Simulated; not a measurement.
Stretching the C1–H2 bond in CH3 (SMILES [CH3]) (multiplicity 2 held, fragments rigid). Energies count from the point at 1.079 Å.
Geometry at that point (charge 0, multiplicity 2):
```json
[
 {"atom": "C", "x (Å)": "0.0000", "y (Å)": "0.0000", "z (Å)": "0.0000"},
 {"atom": "H", "x (Å)": "1.0691", "y (Å)": "-0.1456", "z (Å)": "-0.0023"},
 {"atom": "H", "x (Å)": "-0.6606", "y (Å)": "-0.8531", "z (Å)": "0.0045"},
 {"atom": "H", "x (Å)": "-0.4085", "y (Å)": "0.9987", "z (Å)": "-0.0022"}
]
```

Signs of static correlation in cc-pVDZ, with CASSCF(3,3), from runs.

```json
[
 {"R (Å)": "0.863", "T1 of restricted CCSD": "0.013", "⟨S²⟩ of UHF": "0.759", "largest double amplitude of restricted CCSD": "0.039", "weight of the CASSCF reference in MRCISD": "0.950", "CASSCF natural occupations": "1.99 1.00 0.01"},
 {"R (Å)": "0.971", "T1 of restricted CCSD": "0.013", "⟨S²⟩ of UHF": "0.760", "largest double amplitude of restricted CCSD": "0.041", "weight of the CASSCF reference in MRCISD": "0.950", "CASSCF natural occupations": "1.99 1.00 0.01"},
 {"R (Å)": "1.079", "T1 of restricted CCSD": "0.014", "⟨S²⟩ of UHF": "0.761", "largest double amplitude of restricted CCSD": "0.042", "weight of the CASSCF reference in MRCISD": "0.949", "CASSCF natural occupations": "1.98 1.00 0.02"},
 {"R (Å)": "1.187", "T1 of restricted CCSD": "0.015", "⟨S²⟩ of UHF": "0.763", "largest double amplitude of restricted CCSD": "0.041", "weight of the CASSCF reference in MRCISD": "0.949", "CASSCF natural occupations": "1.97 1.00 0.03"},
 {"R (Å)": "1.295", "T1 of restricted CCSD": "0.016", "⟨S²⟩ of UHF": "0.768", "largest double amplitude of restricted CCSD": "0.038", "weight of the CASSCF reference in MRCISD": "0.949", "CASSCF natural occupations": "1.96 1.00 0.04"},
 {"R (Å)": "1.457", "T1 of restricted CCSD": "0.019", "⟨S²⟩ of UHF": "0.793", "largest double amplitude of restricted CCSD": "0.075", "weight of the CASSCF reference in MRCISD": "0.949", "CASSCF natural occupations": "1.94 1.00 0.06"},
 {"R (Å)": "1.619", "T1 of restricted CCSD": "0.023", "⟨S²⟩ of UHF": "___", "largest double amplitude of restricted CCSD": "0.125", "weight of the CASSCF reference in MRCISD": "0.949", "CASSCF natural occupations": "1.90 1.00 0.10"},
 {"R (Å)": "1.888", "T1 of restricted CCSD": "0.036", "⟨S²⟩ of UHF": "___", "largest double amplitude of restricted CCSD": "0.217", "weight of the CASSCF reference in MRCISD": "0.950", "CASSCF natural occupations": "1.80 1.00 0.20"},
 {"R (Å)": "2.158", "T1 of restricted CCSD": "0.062", "⟨S²⟩ of UHF": "1.571", "largest double amplitude of restricted CCSD": "0.314", "weight of the CASSCF reference in MRCISD": "0.951", "CASSCF natural occupations": "1.64 1.00 0.36"},
 {"R (Å)": "2.482", "T1 of restricted CCSD": "0.135", "⟨S²⟩ of UHF": "1.688", "largest double amplitude of restricted CCSD": "0.374", "weight of the CASSCF reference in MRCISD": "0.952", "CASSCF natural occupations": "1.43 1.00 0.57"},
 {"R (Å)": "2.913", "T1 of restricted CCSD": "0.273", "⟨S²⟩ of UHF": "1.741", "largest double amplitude of restricted CCSD": "0.203", "weight of the CASSCF reference in MRCISD": "0.952", "CASSCF natural occupations": "1.23 1.00 0.77"},
 {"R (Å)": "3.453", "T1 of restricted CCSD": "0.213", "⟨S²⟩ of UHF": "1.758", "largest double amplitude of restricted CCSD": "0.761", "weight of the CASSCF reference in MRCISD": "0.952", "CASSCF natural occupations": "1.10 1.00 0.90"}
]
```

Task: Some entries are withheld; supply them.

Result: 
- 1.619, ⟨S²⟩ of UHF: 0.931
- 1.888, ⟨S²⟩ of UHF: 1.344

Doubts at one or more of the structures used: a restricted determinant that unrestricted orbitals would lower (RO-CCSD(T)/cc-pVDZ); T1 above 0.05 (RO-CCSD(T)/cc-pVDZ, U-CCSD(T)/cc-pVDZ); other coupled-cluster roots lie near (RO-CCSD(T)/cc-pVDZ); a spin-contaminated determinant (U-CCSD(T)/cc-pVDZ).
